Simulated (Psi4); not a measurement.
**CO2 (SMILES O=C=O): B3LYP/jun-cc-pVDZ (sweep point 2)**

Aim: the vertical singlet–triplet gap of CO2 at B3LYP/jun-cc-pVDZ (sweep point 2), from 2 runs. 

Program for the calculation: Psi4 1.11.

## Step 1: The structure to begin with

CO2: 3 atoms, total charge 0, spin state singlet. SMILES: `O=C=O`. Geometry: relaxed at GFN2-xTB.

Bond lengths: O1–C2 1.144 Å, C2–O3 1.144 Å. Angles: O1–C2–O3 180.0°.

## Step 2: The energy at B3LYP/jun-cc-pVDZ (sweep point 2)

co2.inp reads:

```
memory 1.6 GB

molecule geom {
  O      0.367370    -1.079490     0.087210
  C      0.000170     0.000090     0.000100
  O     -0.367540     1.079400    -0.087300
  units angstrom
  symmetry c1
}

set {
  basis                jun-cc-pVDZ
  puream               true
  scf_type             pk
  dft_radial_points    99
  dft_spherical_points 590
}

E, wfn = energy("b3lyp", return_wfn=True)
print_variables()
```

Run with:

```
$ psi4 -n 1 co2.inp co2.out
```

co2.out (excerpt; [...] marks lines left out):

```text
[...]
  Running in c1 symmetry.
[...]
  Nuclear repulsion =   59.228958234147981
[...]
  Multiplicity = 1
[...]
  Nalpha       = 11
  Nbeta        = 11
[...]
    Number of basis functions: 54
[...]
   @RKS iter   1:  -188.45862956770358   -2.59112e-01   1.20465e-02 ADIIS/DIIS
[...]
   @RKS iter   8:  -188.60797693148342   -7.70825e-09   2.57320e-08 DIIS
[...]
    Orbital Energies [Eh]
    ---------------------
    Doubly Occupied:
       1A    -19.235624     2A    -19.235603     3A    -10.385641
       4A     -1.185936     5A     -1.145983     6A     -0.572501
       7A     -0.534314     8A     -0.534314     9A     -0.533249
      10A     -0.384076    11A     -0.384076
[...]
  @RKS Final Energy:  -188.60797693148342
   => Energetics <=
    Nuclear Repulsion Energy =             59.2289582341479814
    One-Electron Energy =                -374.2940075511385203
    Two-Electron Energy =                 144.7172575846403788
    DFT Exchange-Correlation Energy =     -18.2601851991332396
    Empirical Dispersion Energy =           0.0000000000000000
    VV10 Nonlocal Energy =                  0.0000000000000000
    Total Energy =                       -188.6079769314834209
[...]
 Multipole Moments:
 ------------------------------------------------------------------------------------
     Multipole            Electronic (a.u.)      Nuclear  (a.u.)        Total (a.u.)
 ------------------------------------------------------------------------------------
 L = 1.  Multiply by 2.5417464519 to convert [e a0] to [Debye]
 Dipole X            :          0.0002578           -0.0000008            0.0002570
 Dipole Y            :          0.0002649           -0.0000004            0.0002645
 Dipole Z            :          0.0000000           -0.0000000            0.0000000
 Magnitude           :                                                    0.0003688
[...]
```

Wall time 4.8 s (1 thread of Intel Xeon 6975P-C (Granite Rapids), shared host); peak memory 0.5 GiB.

## Step 3: The triplet at the same level

co2.inp reads:

```
memory 1600 mb

molecule {
  0 3
  O      0.367370    -1.079490     0.087210
  C      0.000170     0.000090     0.000100
  O     -0.367540     1.079400    -0.087300
  units angstrom
  symmetry c1
}

set globals {
  basis jun-cc-pVDZ
  reference uks
  puream true
  scf_type pk
  dft_radial_points 99
  dft_spherical_points 590
  maxiter 150
}

e = energy('b3lyp')
```

Run with:

```
$ psi4 -n 1 co2.inp co2.out
```

co2.out (excerpt; [...] marks lines left out):

```text
[...]
  Running in c1 symmetry.
[...]
  Nuclear repulsion =   59.228958234147981
[...]
  Multiplicity = 3
[...]
  Nalpha       = 12
  Nbeta        = 10
[...]
    Number of basis functions: 54
[...]
   @UKS iter   1:  -188.22017821043926   -2.06603e-02   8.27897e-03 DIIS/ADIIS
[...]
   @UKS iter   9:  -188.30689608298260   -1.59826e-08   7.94894e-07 DIIS
[...]
   @S^2 Observed:                2.004641194E+00
[...]
    Orbital Energies [Eh]
    ---------------------
    Alpha Occupied:
       1A    -19.268875     2A    -19.268848     3A    -10.298981
       4A     -1.208529     5A     -1.173210     6A     -0.599947
       7A     -0.582735     8A     -0.557975     9A     -0.540709
      10A     -0.466880    11A     -0.412914    12A     -0.080657
    Alpha Virtual:
      13A     -0.022222    14A      0.028030    15A      0.040879
      16A      0.047337    17A      0.053921    18A      0.120245
      19A      0.154849    20A      0.155090    21A      0.171009
      22A      0.203934    23A      0.206566    24A      0.214072
      25A      0.265540    26A      0.338966    27A      0.589481
[...]
  @UKS Final Energy:  -188.30689608298260
   => Energetics <=
    Nuclear Repulsion Energy =             59.2289582341479814
    One-Electron Energy =                -373.9234922993927057
    Two-Electron Energy =                 144.6730484843239708
    DFT Exchange-Correlation Energy =     -18.2854105020618469
    Empirical Dispersion Energy =           0.0000000000000000
    VV10 Nonlocal Energy =                  0.0000000000000000
    Total Energy =                       -188.3068960829826040
[...]
 Multipole Moments:
 ------------------------------------------------------------------------------------
     Multipole            Electronic (a.u.)      Nuclear  (a.u.)        Total (a.u.)
 ------------------------------------------------------------------------------------
 L = 1.  Multiply by 2.5417464519 to convert [e a0] to [Debye]
 Dipole X            :         -0.0117097           -0.0000008           -0.0117105
 Dipole Y            :         -0.0040450           -0.0000004           -0.0040454
 Dipole Z            :          0.0000000           -0.0000000            0.0000000
 Magnitude           :                                                    0.0123895
[...]
```

It took 4.8 s on 1 thread of Intel Xeon 6975P-C (Granite Rapids), shared host; peak memory 0.5 GiB.

## Step 4: Outcome

At B3LYP/jun-cc-pVDZ (sweep point 2):

```
                                        quantity          value
                           singlet: total energy  -188.60798 Eh
                          singlet: dipole moment         0.00 D
                            singlet: HOMO energy      -10.45 eV
                            singlet: LUMO energy       -0.45 eV
                          singlet: HOMO–LUMO gap       10.00 eV
                           triplet: total energy  -188.30690 Eh
                          triplet: dipole moment         0.03 D
     triplet: HOMO energy (highest over α and β)       -2.19 eV
                                   triplet: ⟨S²⟩          2.005
vertical energy of the triplet above the singlet       8.193 eV
```

In words: At this shape the triplet lies 8.19 eV (790 kJ/mol) above the singlet.
